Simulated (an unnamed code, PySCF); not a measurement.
Breaking the Si1–Si2 bond in Si2H6 (SMILES [SiH3][SiH3]) (multiplicity 1 held, fragments rigid). Energies count from the point at 2.344 Å.
Geometry at that point (charge 0, multiplicity 1):
```xyz
8

Si    -1.16819     0.09529    -0.01499
Si     1.16819    -0.09529     0.01499
H     -1.74824    -0.84295    -1.00658
H     -1.56708     1.47655    -0.37970
H     -1.72749    -0.22224     1.32155
H      1.56708    -1.47655     0.37970
H      1.74824     0.84295     1.00658
H      1.72749     0.22224    -1.32155
```

Unrestricted levels (U-) break spin symmetry where that is lower. Active spaces are followed from a long bond inwards. Curves can end on different states.

Cores are frozen in the correlated methods. Rows in 3-21G, 6-31G* carry no dispersion term and start afresh at each structure (6-31G* with six Cartesian d functions). MP2/6-31G* freezes PySCF's default core.

Run with the unnamed code (Gaussian basis) for Hartree–Fock, density functionals and correlated methods; PySCF for 3-21G rows, 6-31G* rows.

Other levels give for the energy at R = 7.502 Å: U-PBE/cc-pV(T+d)Z 318.2; U-B3LYP/cc-pV(T+d)Z 310.9; U-wB97X-V/cc-pV(T+d)Z 342.8; FIC-MRCISD+Q on CASSCF(2,2)/cc-pV(T+d)Z 322.6 kJ/mol.

Common cheap choices:

| level | energy at R = 7.502 Å (kJ/mol) |
|---|---|
| R-HF/3-21G | 603.8 |
| R-HF/6-31G* | 642.3 |
| U-HF/6-31G* | 246.5 |
| R-B3LYP/6-31G* | 443.2 |
| R-MP2/6-31G* | 320.0 |

Doubts at one or more of the structures used: a restricted determinant that unrestricted orbitals would lower (R-HF/3-21G, R-HF/6-31G*, R-B3LYP/6-31G*, R-MP2/6-31G*); a spin-contaminated determinant (U-HF/6-31G*, U-PBE/cc-pV(T+d)Z, U-B3LYP/cc-pV(T+d)Z, U-wB97X-V/cc-pV(T+d)Z).

The unnamed code is an electronic-structure program.
